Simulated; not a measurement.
# BH3S: vertical and adiabatic energies of changing the electron count, by script

Wanted for BH3S: vertical and adiabatic energies of changing the electron count. SMILES: BS.

Computed with an electronic-structure code through its Python package. Level of theory: r2SCAN/cc-pVDZ.

### Step 1. The structure

Bond lengths: B1–S2 1.903 Å, B1–H3 1.233 Å, B1–H4 1.147 Å, S2–H5 1.398 Å. Angles: B1–S2–H5 91.1°, S2–B1–H3 116.0°, S2–B1–H4 119.0°, H3–B1–H4 124.9°.

The script holds or builds the structure itself.

### Step 2. The script

Contents of adiabatic_bh3s.py:

```python
# -*- coding: utf-8 -*-
'''How BH3S relaxes after losing an electron.'''

import itertools

import dft as az
from ase.data import atomic_numbers, covalent_radii
import numpy as np


def main():
    geometry_ang = [
        ('B', (-0.3326, -0.5167, -0.0146)),
        ('S', (0.325, 1.1182, -0.7334)),
        ('H', (-1.3393, -0.4304, 0.6924)),
        ('H', (0.1757, -1.5003, -0.3161)),
        ('H', (1.2211, 1.2555, 0.3304)),
    ]
    system = az.Crystal.molecule()
    for symbol, xyz in geometry_ang:
        system = system.atom(symbol, xyz)

    model = system.calculation()
    model = model.basis(gaussian='cc-pVDZ')
    model = model.functional('r2scan')
    symbols = [site.symbol for site in system.cartesian_sites]
    start = np.array([site.position_ang for site in system.cartesian_sites], dtype=float)
    r = model.relax(force_tolerance=0.01).run(threads=1, backend='cpu').report
    end = np.array(r['positions_ang'])

    minimum = az.Crystal.molecule()
    for symbol, place in zip(symbols, end):
        minimum = minimum.atom(symbol, place.tolist())
    ion = (
        minimum.calculation()
        .basis(gaussian='cc-pVDZ')
        .functional('r2scan')
        .charge(1)
        .spin('collinear', total=1)
    )
    vertical = ion.run(threads=1, backend='cpu').report
    settled = ion.relax(force_tolerance=0.01, max_steps=80).run(threads=1, backend='cpu').report
    print(f'vertical ionisation energy   {vertical["free_energy_ev"] - r["free_energy_ev"]:.3f} eV')
    print(f'adiabatic, no zero point     {settled["free_energy_ev"] - r["free_energy_ev"]:.3f} eV')
    print(f'relaxation energy of the ion {vertical["free_energy_ev"] - settled["free_energy_ev"]:.3f} eV')
    ionised = np.array(settled['positions_ang'])
    # pairs closer than 1.2 times the sum of covalent radii, before or after
    radius = [covalent_radii[atomic_numbers[s]] for s in symbols]
    span = lambda where, i, j: np.linalg.norm(where[i] - where[j])
    bonded = [(i, j) for i, j in itertools.combinations(range(len(symbols)), 2) if min(span(end, i, j), span(ionised, i, j)) < 1.2 * (radius[i] + radius[j])]
    print('pair        before    after (A)')
    for i, j in bonded:
        print(f'{symbols[i]}{i}-{symbols[j]}{j}'.ljust(10), f'{span(end, i, j):8.4f} {span(ionised, i, j):8.4f}')


if __name__ == '__main__':
    main()
```

### Step 3. What the engine is handed

The engine receives this input (first run):

```yaml
crystal:
  periodic: [false, false, false]
  atoms:
    - { symbol: B, position_ang: [-0.3326, -0.5167, -0.0146] }
    - { symbol: S, position_ang: [0.325, 1.1182, -0.7334] }
    - { symbol: H, position_ang: [-1.3393, -0.4304, 0.6924] }
    - { symbol: H, position_ang: [0.1757, -1.5003, -0.3161] }
    - { symbol: H, position_ang: [1.2211, 1.2555, 0.3304] }
basis:
  gaussian:
    orbitals: cc-pVDZ
hamiltonian:
  xc: r2scan
relax:
  f_tol: 0.01
```

### Step 4. Running it

On the command line:

```
$ python adiabatic_bh3s.py
```

Standard output:

```text
vertical ionisation energy   10.970 eV
adiabatic, no zero point     10.328 eV
relaxation energy of the ion 0.643 eV
pair        before    after (A)
B0-S1        1.7809   1.8432
B0-H2        1.2024   1.2067
B0-H3        1.2012   1.2068
S1-H4        1.3588   1.3753
```

Run time: 60 s. Hardware: 1 thread of Arm Neoverse V2, shared host; peak memory 0.22 GiB.

### Step 5. What changed from run to run

The engine's inputs for the other runs:

Run 2, against run 1:

```diff
@@ -4,5 +4,5 @@
-    - { symbol: B, position_ang: [-0.3326, -0.5167, -0.0146] }
-    - { symbol: S, position_ang: [0.325, 1.1182, -0.7334] }
-    - { symbol: H, position_ang: [-1.3393, -0.4304, 0.6924] }
-    - { symbol: H, position_ang: [0.1757, -1.5003, -0.3161] }
-    - { symbol: H, position_ang: [1.2211, 1.2555, 0.3304] }
+    - { symbol: B, position_ang: [-0.3953592287764052, -0.42535274057376465, 0.08888461033965461] }
+    - { symbol: S, position_ang: [0.16007738470354266, 1.24768197703076, -0.1640944482894259] }
+    - { symbol: H, position_ang: [-1.5786246992228268, -0.5574045658159941, 0.2570460144619134] }
+    - { symbol: H, position_ang: [0.37418313624686234, -1.3477392793157879, 0.08837693434705683] }
+    - { symbol: H, position_ang: [1.4896234070488268, 1.0091146086747866, -0.3115131108591989] }
@@ -14,2 +14,4 @@
-relax:
-  f_tol: 0.01
+magnetization:
+  spin_polarized: true
+  initial_magnetization: 1.0
+total_charge: 1.0
```

Run 3, against run 1:

```diff
@@ -4,5 +4,5 @@
-    - { symbol: B, position_ang: [-0.3326, -0.5167, -0.0146] }
-    - { symbol: S, position_ang: [0.325, 1.1182, -0.7334] }
-    - { symbol: H, position_ang: [-1.3393, -0.4304, 0.6924] }
-    - { symbol: H, position_ang: [0.1757, -1.5003, -0.3161] }
-    - { symbol: H, position_ang: [1.2211, 1.2555, 0.3304] }
+    - { symbol: B, position_ang: [-0.3953592287764052, -0.42535274057376465, 0.08888461033965461] }
+    - { symbol: S, position_ang: [0.16007738470354266, 1.24768197703076, -0.1640944482894259] }
+    - { symbol: H, position_ang: [-1.5786246992228268, -0.5574045658159941, 0.2570460144619134] }
+    - { symbol: H, position_ang: [0.37418313624686234, -1.3477392793157879, 0.08837693434705683] }
+    - { symbol: H, position_ang: [1.4896234070488268, 1.0091146086747866, -0.3115131108591989] }
@@ -13,0 +14,4 @@
+magnetization:
+  spin_polarized: true
+  initial_magnetization: 1.0
+total_charge: 1.0
@@ -15,0 +20 @@
+  max_steps: 80
```

### Step 6. The engine's runs

From the records of these 3 runs:

| run | kind of run | system | unpaired or total moment | energy (eV) | <S²> | SCF cycles in all | CPU time (s) |
| --- | --- | --- | --- | --- | --- | --- | --- |
| 1 | relaxation | BH3S | not set | -11559.5415 | 0.00 | 95 | 16 |
| 2 | single point | BH3S, charge +1 | 1 | -11548.5710 | 0.76 | 43 | 5 |
| 3 | relaxation | BH3S, charge +1 | 1 | -11549.2136 | 0.76 | 150 | 38 |

Totals carry meaning only in balanced differences at one level of theory.

### Step 7. How the relaxation of run 1 went

Relaxation path:

| step | E - E(step 1) (eV) | largest force component (eV/Å) |
| --- | --- | --- |
| 1 | 0.0000 | 2.1321 |
| 2 | -0.0943 | 0.7093 |
| 3 | -0.2609 | 0.9112 |
| 4 | -0.4260 | 1.6015 |
| 5 | -0.7255 | 2.8613 |
| 6 | -0.9160 | 1.4152 |
| 7 | -1.0263 | 0.1451 |
| 8 | -1.0300 | 0.0557 |
| 9 | -1.0301 | 0.0569 |
| 10 | -1.0303 | 0.0014 |

Step 1 is the start.

Before: Bond lengths: B1–S2 1.903 Å, B1–H3 1.233 Å, B1–H4 1.147 Å, S2–H5 1.398 Å. Angles: B1–S2–H5 91.1°, S2–B1–H3 116.0°, S2–B1–H4 119.0°, H3–B1–H4 124.9°.

After: Bond lengths: B1–S2 1.781 Å, B1–H3 1.202 Å, B1–H4 1.201 Å, S2–H5 1.359 Å. Angles: B1–S2–H5 99.0°, S2–B1–H3 115.5°, S2–B1–H4 121.4°, H3–B1–H4 123.1°.

### Step 8. How the relaxation of run 3 went

The steps of the relaxation:

```csv
step,energy from step 1 (eV),largest force component (eV/Å)
1,0.0000,3.3159
2,-0.1641,1.8036
3,-0.2568,0.3095
4,-0.2760,0.5863
5,-0.2875,1.3299
6,-0.4198,0.8343
7,-0.5431,0.9737
8,-0.6000,0.8877
9,-0.6365,0.1878
10,-0.6403,0.1224
11,-0.6423,0.0457
12,-0.6425,0.0443
13,-0.6426,0.0021
```

Step 1 is the start.

Before: Bond lengths: B1–S2 1.781 Å, B1–H3 1.202 Å, B1–H4 1.201 Å, S2–H5 1.359 Å. Angles: B1–S2–H5 99.0°, S2–B1–H3 115.5°, S2–B1–H4 121.4°, H3–B1–H4 123.1°.

After: Bond lengths: B1–S2 1.843 Å, B1–H3 1.207 Å, B1–H4 1.207 Å, S2–H5 1.375 Å. Angles: B1–S2–H5 91.0°, S2–B1–H3 117.6°, S2–B1–H4 117.5°, H3–B1–H4 124.9°.

### Step 9. Outcome

| quantity | value |
| --- | --- |
| vertical ionisation energy | 10.970 eV |
| adiabatic ionisation energy, no zero point | 10.328 eV |
| runs compared | 3 |

**Reading.** The ionisation energy is a difference of two total energies at the neutral geometry; letting the ion relax lowers it by 0.64 eV. The dearest, run 3, took some 7.7 times as long as run 2. Run 1: The relaxation took 9 moves; the largest shift is 0.738 Å, of atom 5 (H). Run 3: The relaxation took 12 moves; the largest shift is 0.737 Å, of atom 5 (H). The energies are electronic: no zero-point or thermal terms, and the basis set is short of its limit. The product may relax into another structure. Each relaxation finds its nearest minimum, which needn't be the lowest.
